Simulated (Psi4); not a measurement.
# DSD-PBEP86/def2-SVP (density fitting for correlation) run of C4H5N (3-butenenitrile), part 2 of 2

Psi4 1.11.

## Step 3: The distorted shape

The input, job.in:

```
memory 1600 MB

molecule {
  0 1
  C     -1.145071    -0.931794    -0.510838
  C     -0.346771    -0.980194     0.542262
  C      0.704229     0.035206     0.890062
  C      0.796329     1.133706    -0.056538
  N      0.858629     1.995406    -0.814138
  H     -1.078900     0.123300    -1.444900
  H     -1.878271    -1.708994    -0.687238
  H     -0.418271    -1.804694     1.246062
  H      0.509129     0.453506     1.884162
  H      1.686729    -0.446294     0.954362
  units angstrom
  symmetry c1
}

set basis def2-SVP
set puream true
set e_convergence 1e-09
set d_convergence 1e-08
set scf_type pk
set dft_radial_points 99
set dft_spherical_points 590
set num_frozen_docc 5

result, w = energy("dsd-pbep86", return_wfn=True)
```

The run is started by

```sh
$ psi4 -i job.in -o job.out -n 1
```

job.out:

```text
Psi4 1.11 release

   => Loading Basis Set <=

    Name: DEF2-SVP
    Role: ORBITAL
    Keyword: BASIS

         ---------------------------------------------------------
                                   SCF
                              RKS Reference
                        1 Threads,   1525 MiB Core
         ---------------------------------------------------------

  ==> Geometry <==

    Molecular point group: c1
    Full point group: C1

    Geometry (in Angstrom), charge = 0, multiplicity = 1:

       Center              X                  Y                   Z               Mass
    ------------   -----------------  -----------------  -----------------  -----------------
         C           -1.308240217041    -1.164710828803    -0.524958469145    12.000000000000
         C           -0.509940217041    -1.213110828803     0.528141530855    12.000000000000
         C            0.541059782959    -0.197710828803     0.875941530855    12.000000000000
         C            0.633159782959     0.900789171197    -0.070658469145    12.000000000000
         N            0.695459782959     1.762489171197    -0.828258469145    14.003074004430
         H           -1.242069217041    -0.109616828803    -1.459020469145     1.007825032230
         H           -2.041440217041    -1.941910828803    -0.701358469145     1.007825032230
         H           -0.581440217041    -2.037610828803     1.231941530855     1.007825032230
         H            0.345959782959     0.220589171197     1.870041530855     1.007825032230
         H            1.523559782959    -0.679210828803     0.940241530855     1.007825032230

  Running in c1 symmetry.

  Rotational constants: A =      0.37840  B =      0.12527  C =      0.09576 [cm^-1]
  Rotational constants: A =  11344.09827  B =   3755.48854  C =   2870.88788 [MHz]
  Nuclear repulsion =  142.502457222227804

  Charge       = 0
  Multiplicity = 1
  Electrons    = 36
  Nalpha       = 18
  Nbeta        = 18

  ==> Algorithm <==

  SCF Algorithm Type is PK.
  DIIS enabled.
  MOM disabled.
  Fractional occupation disabled.
  Guess Type is SAD.
  Energy threshold   = 1.00e-09
  Density threshold  = 1.00e-08
  Integral threshold = 1.00e-12

  ==> Primary Basis <==

  Basis Set: DEF2-SVP
    Blend: DEF2-SVP
    Number of shells: 45
    Number of basis functions: 95
    Number of Cartesian functions: 100
    Spherical Harmonics?: true
    Max angular momentum: 2

  ==> DFT Potential <==

   => LibXC <=

    Version 7.1.2

   => Composite Functional: DSD-PBEP86 <=

    DSD-PBEP86 SCS Double Hybrid XC Functional (not dispersion corrected)

    Deriv               =              1
    GGA                 =           TRUE
    Meta                =          FALSE

    Exchange Hybrid     =           TRUE
    MP2 Hybrid          =           TRUE

   => Exchange Functionals <=

    0.2800     XC_GGA_X_PBE

   => Exact (HF) Exchange <=

    0.7200               HF

   => Correlation Functionals <=

    0.4400     XC_GGA_C_P86

   => MP2 Correlation <=

    MP2 SCS Hybrid      =           TRUE
    MP2 OS Alpha        =       0.510000
    MP2 SS Alpha        =       0.360000

   => LibXC Density Thresholds  <==

    XC_GGA_C_P86:  1.00E-15
    XC_GGA_X_PBE:  1.00E-15

   => Molecular Quadrature <=

    Radial Scheme          =       TREUTLER
    Pruning Scheme         =           NONE
    Nuclear Scheme         =       TREUTLER

    Blocking Scheme        =         OCTREE
    BS radius alpha        =              1
    Pruning alpha          =              1
    Radial Points          =             99
    Spherical Points       =            590
    Total Points           =         548681
    Total Blocks           =           3918
    Max Points             =            256
    Max Functions          =             94
    Weights Tolerance      =       1.00E-15

  ==> Integral Setup <==

  Using in-core PK algorithm.
   Calculation information:
      Number of atoms:                  10
      Number of AO shells:              45
      Number of primitives:             85
      Number of atomic orbitals:       100
      Number of basis functions:        95

      Integral cutoff                 1.00e-12
      Number of threads:                 1

  Performing in-core PK
  Using 20798160 doubles for integral storage.
  We computed 503372 shell quartets total.
  Whereas there are 536130 unique shell quartets.

  ==> DiskJK: Disk-Based J/K Matrices <==

    J tasked:                  Yes
    K tasked:                  Yes
    wK tasked:                  No
    Memory [MiB]:              621
    Schwarz Cutoff:          1E-12

  Cached 33.3% of DFT collocation blocks in 0.404 [GiB].

  Minimum eigenvalue in the overlap matrix is 6.7885070620E-04.
  Reciprocal condition number of the overlap matrix is 1.1700882734E-04.
    Using symmetric orthogonalization.

  ==> Pre-Iterations <==

  SCF Guess: Superposition of Atomic Densities via on-the-fly atomic UHF (no occupation information).

   -------------------------
    Irrep   Nso     Nmo
   -------------------------
     A         95      95
   -------------------------
    Total      95      95
   -------------------------

  ==> Iterations <==

                        Total Energy        Delta E     RMS |[F,P]|

   @RKS iter SAD:  -208.10749095814271   -2.08107e+02   0.00000e+00
   @RKS iter   1:  -208.98243134808010   -8.74940e-01   5.20857e-03 ADIIS/DIIS
   @RKS iter   2:  -209.04852527442097   -6.60939e-02   4.36383e-03 ADIIS/DIIS
   @RKS iter   3:  -209.12194195276678   -7.34167e-02   1.01455e-03 ADIIS/DIIS
   @RKS iter   4:  -209.12625385089083   -4.31190e-03   2.86583e-04 ADIIS/DIIS
   @RKS iter   5:  -209.12667462586373   -4.20775e-04   4.77728e-05 DIIS
   @RKS iter   6:  -209.12668842258100   -1.37967e-05   1.14162e-05 DIIS
   @RKS iter   7:  -209.12668929353032   -8.70949e-07   3.76402e-06 DIIS
   @RKS iter   8:  -209.12668935634389   -6.28136e-08   1.27194e-06 DIIS
   @RKS iter   9:  -209.12668937130903   -1.49651e-08   4.22485e-07 DIIS
   @RKS iter  10:  -209.12668937259625   -1.28722e-09   1.09584e-07 DIIS
   @RKS iter  11:  -209.12668936778201    4.81424e-09   4.69334e-08 DIIS
   @RKS iter  12:  -209.12668936782336   -4.13536e-11   1.68260e-08 DIIS
   @RKS iter  13:  -209.12668936782970   -6.33804e-12   3.61595e-09 DIIS
  Energy and wave function converged.

  ==> Post-Iterations <==

   Electrons on quadrature grid:
      Ntotal   =   35.9999994885 ; deviation = -5.115e-07

    Orbital Energies [Eh]
    ---------------------

    Doubly Occupied:

       1A    -15.136672     2A    -10.924158     3A    -10.910452
       4A    -10.904330     5A    -10.896710     6A     -1.112245
       7A     -1.009942     8A     -0.899679     9A     -0.721564
      10A     -0.639029    11A     -0.589311    12A     -0.582840
      13A     -0.539121    14A     -0.490922    15A     -0.443343
      16A     -0.428192    17A     -0.425567    18A     -0.360405

    Virtual:

      19A      0.092513    20A      0.113004    21A      0.132481
      22A      0.134073    23A      0.150244    24A      0.171512
      25A      0.215415    26A      0.222027    27A      0.272817
      28A      0.334676    29A      0.387055    30A      0.450686
      31A      0.515171    32A      0.562466    33A      0.585583
      34A      0.608657    35A      0.641401    36A      0.654994
      37A      0.696185    38A      0.709253    39A      0.712626
      40A      0.761172    41A      0.769031    42A      0.774651
      43A      0.795368    44A      0.808232    45A      0.810750
      46A      0.824901    47A      0.855811    48A      0.930686
      49A      0.997792    50A      1.033593    51A      1.093071
      52A      1.139386    53A      1.207481    54A      1.263379
      55A      1.317767    56A      1.348373    57A      1.368492
      58A      1.429033    59A      1.529982    60A      1.646449
      61A      1.690972    62A      1.738472    63A      1.784402
      64A      1.796855    65A      1.808793    66A      1.815930
      67A      1.897002    68A      1.910052    69A      1.978023
      70A      2.024948    71A      2.043672    72A      2.068587
      73A      2.107955    74A      2.142632    75A      2.214599
      76A      2.252662    77A      2.332664    78A      2.335071
      79A      2.436405    80A      2.479896    81A      2.481954
      82A      2.550898    83A      2.576635    84A      2.671713
      85A      2.717226    86A      2.824108    87A      2.959916
      88A      2.988065    89A      3.094567    90A      3.101202
      91A      3.230968    92A      3.297293    93A      3.312915
      94A      3.500147    95A      3.762430

    Final Occupation by Irrep:
              A
    DOCC [    18 ]
    NA   [    18 ]
    NB   [    18 ]

  @RKS Final Energy:  -209.12668936782970

   => Energetics <=

    Nuclear Repulsion Energy =            142.5024572222278039
    One-Electron Energy =                -563.0565905048624700
    Two-Electron Energy =                 220.0494214596763527
    DFT Exchange-Correlation Energy =      -8.6219775448713776
    Empirical Dispersion Energy =           0.0000000000000000
    VV10 Nonlocal Energy =                  0.0000000000000000
    Total Energy =                       -209.1266893678296981

Computation Completed

Properties will be evaluated at   0.000000,   0.000000,   0.000000 [a0]

Properties computed using the SCF density matrix

 Multipole Moments:

 ------------------------------------------------------------------------------------
     Multipole            Electronic (a.u.)      Nuclear  (a.u.)        Total (a.u.)
 ------------------------------------------------------------------------------------

 L = 1.  Multiply by 2.5417464519 to convert [e a0] to [Debye]
 Dipole X            :          1.7550997           -1.8726748           -0.1175751
 Dipole Y            :          3.0931214           -4.2685055           -1.1753842
 Dipole Z            :         -0.7765123            1.7665786            0.9900662
 Magnitude           :                                                    1.5412926

 ------------------------------------------------------------------------------------

	total time  =         28 seconds =       0.47 minutes

   => Loading Basis Set <=

    Name: (DEF2-SVP AUX)
    Role: RIFIT
    Keyword: DF_BASIS_MP2

	 --------------------------------------------------------
	                          DF-MP2
	      2nd-Order Density-Fitted Moller-Plesset Theory
	              RMP2 Wavefunction,   1 Threads

	 --------------------------------------------------------

   => Auxiliary Basis Set <=

  Basis Set: (DEF2-SVP AUX)
    Blend: DEF2-SVP-RI
    Number of shells: 110
    Number of basis functions: 310
    Number of Cartesian functions: 350
    Spherical Harmonics?: true
    Max angular momentum: 3

	 --------------------------------------------------------
	                 NBF =    95, NAUX =   310
	 --------------------------------------------------------
	   CLASS    FOCC     OCC    AOCC    AVIR     VIR    FVIR
	   PAIRS       5      18      13      77      77       0
	 --------------------------------------------------------

	-----------------------------------------------------------
	 ==================> DF-MP2 Energies <====================
	-----------------------------------------------------------
	 Reference Energy          =    -209.1266893678296981 [Eh]
	 Singles Energy            =      -0.0000000000000000 [Eh]
	 Same-Spin Energy          =      -0.1919642764481718 [Eh]
	 Opposite-Spin Energy      =      -0.5829992895364505 [Eh]
	 Correlation Energy        =      -0.7749635659846223 [Eh]
	 Total Energy              =    -209.9016529338143187 [Eh]
	-----------------------------------------------------------
	 ================> DF-SCS-MP2 Energies <==================
	-----------------------------------------------------------
	 SCS Same-Spin Scale       =       0.3600000000000000 [-]
	 SCS Opposite-Spin Scale   =       0.5100000000000000 [-]
	 SCS Same-Spin Energy      =      -0.0691071395213418 [Eh]
	 SCS Opposite-Spin Energy  =      -0.2973296376635898 [Eh]
	 SCS Correlation Energy    =      -0.7635872395931312 [Eh]
	 SCS Total Energy          =    -209.8902766074228339 [Eh]
	-----------------------------------------------------------

    DSD-PBEP86 Energy Summary
    -------------------------
    DFT Reference Energy                  =  -209.1266893678296981
    Scaled MP2 Correlation                =    -0.3664367771849316
    @Final double-hybrid DFT total energy =  -209.4931261450146280

	total time  =          1 seconds =       0.02 minutes

    Psi4 run time: 0:00:29.33
```

Run time: 31 s. Hardware: 1 thread of Intel Xeon Platinum 8259CL at 2.50GHz (Skylake/Cascade Lake), shared host; peak memory 0.82 GiB.

## Step 4: Summary of results

What follows sums up all 2 parts.

Level: DSD-PBEP86/def2-SVP (density fitting for correlation), 5 core orbitals frozen.

| quantity | value |
| --- | --- |
| first shape: total energy | -209.53163 Eh |
| first shape: HOMO energy (SCF part's orbitals) | -9.76 eV |
| first shape: LUMO energy (SCF part's orbitals) | 2.51 eV |
| first shape: HOMO–LUMO gap (SCF part's orbitals) | 12.26 eV |
| distorted shape: total energy | -209.49313 Eh |
| distorted shape: HOMO energy (SCF part's orbitals) | -9.81 eV |
| distorted shape: LUMO energy (SCF part's orbitals) | 2.52 eV |
| distorted shape: HOMO–LUMO gap (SCF part's orbitals) | 12.32 eV |
| energy change with the C1–H6 bond stretched from 1.085 to 1.411 Å | 1.048 eV |

With the C1–H6 bond stretched from 1.085 to 1.411 Å the energy rises by 1.05 eV (24 kcal/mol). The first shape isn't relaxed at this level, so the change isn't measured from a minimum.
